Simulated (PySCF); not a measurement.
# One shape, several levels: CH3NS (thioformamide)

Aim: a comparison of 6 runs (HF/STO-3G, BHLYP/aug-cc-pVDZ, CAM-B3LYP/aug-cc-pVDZ, M06-2X/aug-cc-pVDZ, M06-L/aug-cc-pVDZ, SCS-MP2/aug-cc-pVDZ) of CH3NS (thioformamide). 

The calculation is run with PySCF 2.14.0.

2 further runs of the same task are left out: 2 set aside as unsound or not needed.

### Step 1. Starting point

CH3NS: 6 atoms, total charge 0, spin state singlet. SMILES: `NC=S`. The N1–C2 distance was set to 2.001 Å, away from the relaxed value.

Bond lengths: C2–S3 1.630 Å, N1–H4 1.007 Å, N1–H5 1.005 Å, C2–H6 1.092 Å. Angles: S3–C2–H6 121.3°, H4–N1–H5 119.2°. A long bond or contact: N1–C2 2.001 Å.

### Step 2. A single-point energy at HF/STO-3G (run 1)

The input, run.py:

```python
from pyscf import gto, scf

mol = gto.M(
    atom=[
    ('N', (-1.210969, -0.143309, -0.678650)),
    ('C', (0.513110, 0.141070, 0.297200)),
    ('S', (1.569440, -1.020450, 0.735440)),
    ('H', (-1.480619, -1.078689, -0.937770)),
    ('H', (-1.814619, 0.624051, -0.916920)),
    ('H', (0.699650, 1.192950, 0.524900)),
],
    verbose=3,
    basis='sto-3g',
    charge=0,
    max_memory=1860,
)

myscf = scf.RHF(mol)
myscf.conv_tol = 1e-10
myscf.kernel()
if not myscf.converged:
    myscf = myscf.newton().run(myscf.mo_coeff, myscf.mo_occ)

etot = myscf.e_tot
print(f'total energy: {etot:.8f} hartree')
```

The run is started by

```bash
$ OMP_NUM_THREADS=1 python run.py
```

Standard output:

```text
converged SCF energy = -485.840864603202
total energy: -485.84086460 hartree
```

Run time: 0.5 s. Hardware: 1 thread of Arm Neoverse V2, shared host; peak memory 0.1 GiB.

### Step 3. A single-point energy at BHLYP/aug-cc-pVDZ (run 2)

The input, start.xyz:

```xyz
6

N     -1.210969    -0.143309    -0.678650
C      0.513110     0.141070     0.297200
S      1.569440    -1.020450     0.735440
H     -1.480619    -1.078689    -0.937770
H     -1.814619     0.624051    -0.916920
H      0.699650     1.192950     0.524900
```

The input, calc.py:

```python
from pyscf import gto, dft

mol = gto.M(
    atom='start.xyz',
    max_memory=1860,
    basis='aug-cc-pvdz',
    verbose=3,
    spin=0,
)

mf = dft.RKS(mol, xc='bhandhlyp')
mf.grids.level = 5
mf.conv_tol = 1e-10
mf.kernel()
if not mf.converged:
    mf = mf.newton().run(mf.mo_coeff, mf.mo_occ)

etot = mf.e_tot
print('Final energy', etot)
```

The run is started by

```bash
$ OMP_NUM_THREADS=1 python calc.py
```

Standard output:

```text
converged SCF energy = -492.672676892453
Final energy -492.67267689245256
```

It took 15 s on 1 thread of Arm Neoverse V2, shared host; peak memory 0.5 GiB.

Runs 3 to 5 aren't shown in full; the table further down has their settings and results.

### Step 4. The energy at SCS-MP2/aug-cc-pVDZ (run 6)

The input, input.xyz:

```xyz
6
CH3NS
N     -1.210969    -0.143309    -0.678650
C      0.513110     0.141070     0.297200
S      1.569440    -1.020450     0.735440
H     -1.480619    -1.078689    -0.937770
H     -1.814619     0.624051    -0.916920
H      0.699650     1.192950     0.524900
```

The input, input.py:

```python
from pyscf import gto, mp

mol = gto.M(
    atom='input.xyz',
    max_memory=1860,
    basis='aug-cc-pvdz',
    verbose=4,
    spin=0,
)

calc0 = mol.RHF()
calc0.conv_tol = 1e-10
calc0.kernel()
if not calc0.converged:
    calc0 = calc0.newton().run(calc0.mo_coeff, calc0.mo_occ)

pt = mp.MP2(calc0, frozen=7).run()
e_final = calc0.e_tot + 1.2 * pt.e_corr_os + pt.e_corr_ss / 3
print('E = %.10f Eh' % e_final)
```

The run is started by

```bash
$ OMP_NUM_THREADS=1 python input.py
```

Standard output:

```text
PySCF version 2.14.0

[... 68 lines left out ...]
converged SCF energy = -491.461264580121
[... 1 line left out ...]
******** <class 'pyscf.mp.mp2.RMP2'> ********
nocc = 9, nmo = 93
frozen orbitals 7
E(RMP2) = -491.946945851206  E_corr = -0.485681271084462
E(SCS-RMP2) = -491.937687040644  E_corr = -0.476422460522638
E_corr(same-spin) = -0.122763536283134
E_corr(oppo-spin) = -0.362917734801328
E = -491.9376870406 Eh
```

Wall time 2.3 s (1 thread of Arm Neoverse V2, shared host); peak memory 0.25 GiB.

### Step 5. All runs side by side

```tsv
run	level	integration grid	frozen core orbitals	energy (Eh)	dipole moment (D) of the reference	HOMO energy (eV)	LUMO energy (eV)	wall time
1	HF/STO-3G	–	–	-485.840865	0.79	-6.66	5.39	0.5 s
2	BHLYP/aug-cc-pVDZ	5	–	-492.672677	1.17	-8.07	-1.70	15 s
3	CAM-B3LYP/aug-cc-pVDZ	5	–	-492.702576	1.10	-8.18	-1.59	24 s
4	M06-2X/aug-cc-pVDZ	5	–	-492.676553	1.05	-8.04	-1.80	33 s
5	M06-L/aug-cc-pVDZ	5	–	-492.737437	1.19	-5.72	-3.37	32 s
6	SCS-MP2/aug-cc-pVDZ	–	7	-491.937687	1.42	-9.96	0.86	2.3 s
```

### Step 6. What came out

```
                                          quantity          value
                               run 6: total energy  -491.93769 Eh
       run 6: dipole moment (Hartree–Fock density)         1.42 D
        run 6: HOMO energy (Hartree–Fock orbitals)       -9.96 eV
        run 6: LUMO energy (Hartree–Fock orbitals)        0.86 eV
      run 6: HOMO–LUMO gap (Hartree–Fock orbitals)       10.82 eV
run 6: correlation energy (7 core orbitals frozen)     -476.4 mEh
```

**Reading.** Over runs 1, 2, 3, 4, 5 the dipole moment (its size) runs from 0.79 D (HF/STO-3G) to 1.19 D (M06-L/aug-cc-pVDZ). The two ends differ in method and basis. Over runs 1, 2, 3, 4, 5 the HOMO–LUMO gap runs from 2.35 eV (M06-L/aug-cc-pVDZ) to 12.05 eV (HF/STO-3G). Totals of different functionals can't be ranked against each other. In run 1 the basis is minimal, so the values are rough. All runs together took 1.8 min, the longest 33 s.
